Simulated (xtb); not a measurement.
# doublet C2H2O2S+: GFN1-xTB (ALPB water, reference state reference)

Wanted: a geometry optimisation of doublet C2H2O2S+. 

The calculation is run with xtb 6.7.1 later snapshot.

4 further runs of the same task are left out: 1 that didn't finish, 3 set aside as unsound or not needed.

## (1) Starting point

C2H2O2S+ has 7 atoms, charge +1, and is taken as a doublet. As SMILES of the parent species, `O=COC=S`. Geometry: optimised at GFN2-xTB. This is one conformer, not always the lowest. The run starts from this shape.

Bond lengths: O1–C2 1.189 Å, C2–O3 1.349 Å, O3–C4 1.353 Å, C4–S5 1.605 Å, C2–H6 1.099 Å, C4–H7 1.090 Å. Angles: O1–C2–O3 125.9°, C2–O3–C4 119.4°, O3–C4–S5 121.3°, O1–C2–H6 126.0°, O3–C2–H6 108.1°, O3–C4–H7 115.0°, S5–C4–H7 123.7°.

## (2) A geometry optimisation at GFN1-xTB (ALPB water, reference state reference)

Input file detailed.inp:

```
$chrg 1
$spin 1
$end
```

Input file in.coord:

```
$coord angs
    -0.4775100    -1.5033400     0.8206100  O
     0.4811700    -0.8007900     0.7925100  C
     0.6189000     0.3211300     0.0561800  O
    -0.4012900     0.7261400    -0.7350500  C
    -0.2861500     2.0528600    -1.6301300  S
     1.4100100    -0.9515700     1.3608300  H
    -1.2838200     0.0876700    -0.7106600  H
$end
```

Run with:

```sh
$ xtb in.coord --opt --alpb water reference --gfn 1 --input detailed.inp --parallel 1 > in.out
```

The program printed:

```text
* xtb version 6.7.1
[...]
      * Solvation model:               ALPB
        Solvent                        water
[...]
        Solvent mass                       1.8000E+01 g/mol
[...]
          :  # basis functions                  30          :
[...]
          :  # electrons                        27          :
[...]
          :  Hamiltonian                  GFN1-xTB          :
[...]
          :  net charge                          1          :
          :  unpaired electrons                  1          :
[...]
   *** convergence criteria satisfied after 13 iterations ***
[...]
   *** GEOMETRY OPTIMIZATION CONVERGED AFTER 9 ITERATIONS ***
[...]
   *** convergence criteria satisfied after 3 iterations ***
[...]
         ::                     SUMMARY                     ::
         :::::::::::::::::::::::::::::::::::::::::::::::::::::
         :: total energy             -17.857290309050 Eh    ::
         :: w/o Gsasa/hb/shift       -17.856750720648 Eh    ::
         :: gradient norm              0.000607105613 Eh/a0 ::
         :: HOMO-LUMO gap              2.833153526380 eV    ::
         ::.................................................::
         :: SCC energy               -17.992425906385 Eh    ::
         :: -> electrostatic           0.216239040947 Eh    ::
         :: -> Gsolv                  -0.081522701901 Eh    ::
         ::    -> Gelec               -0.080983113499 Eh    ::
         ::    -> Gsasa               -0.003511471493 Eh    ::
         ::    -> Ghb                 -0.003087513042 Eh    ::
         ::    -> Gshift               0.006059396133 Eh    ::
         :: repulsion energy           0.137266779390 Eh    ::
         :: dispersion energy         -0.002131182055 Eh    ::
         :: halogen bond corr.         0.000000000000 Eh    ::
[...]
        14        1.0000           -0.5659746             -15.4010 (HOMO)
        15                         -0.4618581             -12.5678 (LUMO)
[...]
     #   Z sym  total        # sym  WBO       # sym  WBO       # sym  WBO
 ---------------------------------------------------------------------------
     1   8      2.176 --     2      1.884     5      0.121
     2   6      3.745 --     1      1.884     3      0.925     6      0.871
     3   8      2.392 --     4      1.231     2      0.925     5      0.129
     4   6      3.808 --     5      1.717     3      1.231     7      0.829
     5  16      2.126 --     4      1.717     3      0.129     1      0.121
     6   1      0.965 --     2      0.871
     7   1      0.950 --     4      0.829
 ---------------------------------------------------------------------------
[...]
          | TOTAL ENERGY              -17.857290309050 Eh   |
          | GRADIENT NORM               0.000607105613 Eh/α |
          | HOMO-LUMO GAP               2.833153526380 eV   |
           -------------------------------------------------
[...]
```

Standard error:

```text
normal termination of xtb
```

Wall time 0.05 s (1 thread of Arm Neoverse V2, shared host).

The path in brief:

```
step  energy from the first frame kept (eV)
   0                                 0.0000
   1                                -0.0347
   2                                -0.0594
   3                                -0.0641
   4                                -0.0678
   5                                -0.0702
   6                                -0.0697
   7                                -0.0715
   8                                -0.0716
```

After the run. Bond lengths: O1–C2 1.178 Å, C2–O3 1.395 Å, O3–C4 1.299 Å, C4–S5 1.619 Å, C2–H6 1.097 Å, C4–H7 1.112 Å. Angles: O1–C2–O3 121.3°, C2–O3–C4 117.9°, O3–C4–S5 125.8°, O1–C2–H6 129.8°, O3–C2–H6 109.0°, O3–C4–H7 113.9°, S5–C4–H7 120.3°.

## (3) Summary of results

Level: GFN1-xTB (ALPB water, reference state reference).

| quantity | value |
| --- | --- |
| total energy at the end | -17.85729 Eh |
| HOMO energy (partly filled) | -15.40 eV |
| LUMO energy | -12.57 eV |
| dispersion energy | -5.60 kJ/mol |
| solvent term in the energy | -214.0 kJ/mol |

What this shows: At the final geometry: Bond lengths: O1–C2 1.178 Å, C2–O3 1.395 Å, O3–C4 1.299 Å, C4–S5 1.619 Å, C2–H6 1.097 Å, C4–H7 1.112 Å. Angles: O1–C2–O3 121.3°, C2–O3–C4 117.9°, O3–C4–S5 125.8°, O1–C2–H6 129.8°, O3–C2–H6 109.0°, O3–C4–H7 113.9°, S5–C4–H7 120.3°. The optimisation took 9 steps and changed the energy by -0.072 eV. Mulliken charges run from -0.38 on O1 to +0.59 on C2.
